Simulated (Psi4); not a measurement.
# H2O3 (trioxidane): CAM-B3LYP/cc-pVTZ

What is the vertical ionisation energy of H2O3 (trioxidane) at CAM-B3LYP/cc-pVTZ? 

The results are computed with Psi4 1.11.

1 further run of the same task is left out (set aside as unsound or not needed).

## 1. Starting point

H2O3 has 5 atoms, charge 0, and is taken as a singlet. As SMILES, `OOO`. The shape is that of a PBE0-D4/def2-TZVP optimisation. This is a higher conformer, about 11 kJ/mol above the lowest found by a separate search.

Bond lengths: O1–O2 1.403 Å, O2–O3 1.403 Å, O1–H4 0.968 Å, O3–H5 0.968 Å. Angles: O1–O2–O3 108.0°, O2–O1–H4 102.8°, O2–O3–H5 102.8°.

## 2. The energy at CAM-B3LYP/cc-pVTZ

File input.in:

```
memory 1.6 GB

molecule mol {
  0 1
  O     -1.82985960    -1.32275160    -0.27614568
  O     -0.25256190    -0.08235426     1.45554265
  O      2.21681882    -0.12632819     0.49336970
  H     -2.47631601     0.05329028    -1.29482144
  H      2.34189979     1.47814377    -0.37792633
  units bohr
  symmetry c1
}

set basis cc-pVTZ
set puream true
set e_convergence 1e-09
set d_convergence 1e-08
set scf_type pk
set dft_radial_points 99
set dft_spherical_points 590

e_tot, wfn = energy("cam-b3lyp", return_wfn=True)
oeprop(wfn, "WIBERG_LOWDIN_INDICES", "LOWDIN_CHARGES", "QUADRUPOLE", title="CAM-B3LYP")
print_variables()
```

Command:

```bash
$ psi4 -n 1 input.in input.out
```

input.out:

```text
[...]
  Running in c1 symmetry.
[...]
  Nuclear repulsion =   79.855181649883264
[...]
  Multiplicity = 1
[...]
  Nalpha       = 13
  Nbeta        = 13
[...]
    Number of basis functions: 118
[...]
   @RKS iter   1:  -226.58916242585860   -5.29679e-01   5.04333e-03 DIIS/ADIIS
[...]
   @RKS iter  12:  -226.70843802766029   -4.37694e-12   2.94550e-09 DIIS
[...]
    Orbital Energies [Eh]
    ---------------------
    Doubly Occupied:
       1A    -19.328949     2A    -19.273626     3A    -19.273620
       4A     -1.285048     5A     -1.123056     6A     -0.920367
       7A     -0.645787     8A     -0.619083     9A     -0.554429
      10A     -0.508886    11A     -0.400940    12A     -0.394439
      13A     -0.369892
[...]
  @RKS Final Energy:  -226.70843802766029
   => Energetics <=
    Nuclear Repulsion Energy =             79.8551816498832636
    One-Electron Energy =                -470.3796605727359861
    Two-Electron Energy =                 183.2634141594188009
    DFT Exchange-Correlation Energy =     -19.4473732642263855
    Empirical Dispersion Energy =           0.0000000000000000
    VV10 Nonlocal Energy =                  0.0000000000000000
    Total Energy =                       -226.7084380276602928
[...]
 Multipole Moments:
 ------------------------------------------------------------------------------------
     Multipole            Electronic (a.u.)      Nuclear  (a.u.)        Total (a.u.)
 ------------------------------------------------------------------------------------
 L = 1.  Multiply by 2.5417464519 to convert [e a0] to [Debye]
 Dipole X            :         -0.0502145           -0.1066163           -0.1568308
 Dipole Y            :         -0.2006277            1.2147721            1.0141444
 Dipole Z            :          0.5754923           -1.3268717           -0.7513794
 Magnitude           :                                                    1.2718710
 L = 2.  Multiply by 1.3450342976 to convert [e a0^2] to [Debye ang]
 Quadrupole XX       :        -89.9561568           78.1947078          -11.7614489
 Quadrupole XY       :        -20.6758170           21.0022250            0.3264080
[...]
```

Wall time 33 s (1 thread of AMD EPYC 7R43 (Zen 3), shared host); peak memory 0.89 GiB.

## 3. The doublet cation: energy and forces at UCAM-B3LYP/cc-pVTZ

File run.py:

```python
import psi4

psi4.set_memory('1600 MB')
psi4.set_num_threads(1)
psi4.core.set_output_file('run.log', False)

geom = psi4.geometry("""
1 2
O     -0.968320    -0.699970    -0.146130
O     -0.133650    -0.043580     0.770240
O      1.173090    -0.066850     0.261080
H     -1.310410     0.028200    -0.685190
H      1.239280     0.782200    -0.199990
symmetry c1
""")

psi4.set_options({
    'basis': 'cc-pVTZ',
    'reference': 'uks',
    'puream': True,
    'e_convergence': 1e-09,
    'd_convergence': 1e-08,
    'scf_type': 'pk',
    'dft_radial_points': 99,
    'dft_spherical_points': 590,
    'maxiter': 100,
})

result = psi4.gradient("cam-b3lyp")
print('gradient / Eh bohr^-1')
print(result.np.round(6))
```

Command:

```bash
$ python run.py
```

run.log:

```text
[...]
  Running in c1 symmetry.
[...]
  Nuclear repulsion =   79.855181660351974
[...]
  Multiplicity = 2
[...]
  Nalpha       = 13
  Nbeta        = 12
[...]
    Number of basis functions: 118
[...]
   @UKS iter   1:  -226.08773862856984   -2.82548e-02   6.30753e-03 ADIIS/DIIS
[...]
   @UKS iter  18:  -226.28036337241463   -5.42855e-12   6.97732e-09 DIIS
[...]
   @S^2 Observed:                7.542310582E-01
[...]
    Orbital Energies [Eh]
    ---------------------
    Alpha Occupied:
       1A    -19.795267     2A    -19.625632     3A    -19.625623
       4A     -1.673625     5A     -1.466352     6A     -1.287725
       7A     -1.006832     8A     -1.003045     9A     -0.928793
      10A     -0.850981    11A     -0.783497    12A     -0.738875
      13A     -0.720640
    Alpha Virtual:
      14A     -0.288100    15A     -0.240482    16A     -0.186060
      17A     -0.124168    18A      0.158271    19A      0.177909
      20A      0.245291    21A      0.253521    22A      0.289358
      23A      0.299289    24A      0.331232    25A      0.346933
[...]
  @UKS Final Energy:  -226.28036337241463
   => Energetics <=
    Nuclear Repulsion Energy =             79.8551816603519740
    One-Electron Energy =                -461.1362318862072698
    Two-Electron Energy =                 174.1666097584355271
    DFT Exchange-Correlation Energy =     -19.1659229049948330
    Empirical Dispersion Energy =           0.0000000000000000
    VV10 Nonlocal Energy =                  0.0000000000000000
    Total Energy =                       -226.2803633724146266
[...]
 Multipole Moments:
 ------------------------------------------------------------------------------------
     Multipole            Electronic (a.u.)      Nuclear  (a.u.)        Total (a.u.)
 ------------------------------------------------------------------------------------
 L = 1.  Multiply by 2.5417464519 to convert [e a0] to [Debye]
 Dipole X            :         -0.0977281           -0.1066163           -0.2043444
 Dipole Y            :         -0.0185246            1.2147721            1.1962474
 Dipole Z            :          0.5424786           -1.3268717           -0.7843931
 Magnitude           :                                                    1.4450042
[...]
  -Total Gradient:
     Atom            X                  Y                   Z
    ------   -----------------  -----------------  -----------------
       1       -0.024633967400    -0.007870103591    -0.039418146675
       2       -0.015825383936     0.027903325459     0.039867859943
       3        0.036720090280     0.010259885717    -0.027691450476
       4        0.012007193033    -0.012145554326     0.015568857872
       5       -0.008267547285    -0.018149746185     0.011674276612
[...]
```

The script printed:

```text
gradient / Eh bohr^-1
[[-0.024634 -0.00787  -0.039418]
 [-0.015825  0.027903  0.039868]
 [ 0.03672   0.01026  -0.027691]
 [ 0.012007 -0.012146  0.015569]
 [-0.008268 -0.01815   0.011674]]
```

Wall time 1.8 min (1 thread of AMD EPYC 7R43 (Zen 3), shared host); peak memory 0.88 GiB.

## 4. What came out

At CAM-B3LYP/cc-pVTZ:

| quantity | value |
| --- | --- |
| singlet H2O3: total energy | -226.70844 Eh |
| singlet H2O3: dipole moment | 3.23 D |
| singlet H2O3: HOMO energy | -10.07 eV |
| singlet H2O3: LUMO energy | 1.30 eV |
| singlet H2O3: HOMO–LUMO gap | 11.37 eV |
| doublet cation: total energy | -226.28036 Eh |
| doublet cation: HOMO energy (highest over α and β) | -19.52 eV |
| doublet cation: LUMO energy (lowest over α and β) | -13.22 eV |
| doublet cation: ⟨S²⟩ | 0.754 |
| doublet cation: largest force on an atom | 2.631 eV/Å |
| vertical ionisation energy (to the doublet cation) | 11.649 eV |

**Reading.** The vertical ionisation energy comes to 11.65 eV (1124 kJ/mol). −ε(HOMO) before ionisation, 10.07 eV, is 1.58 eV below this ionisation energy.
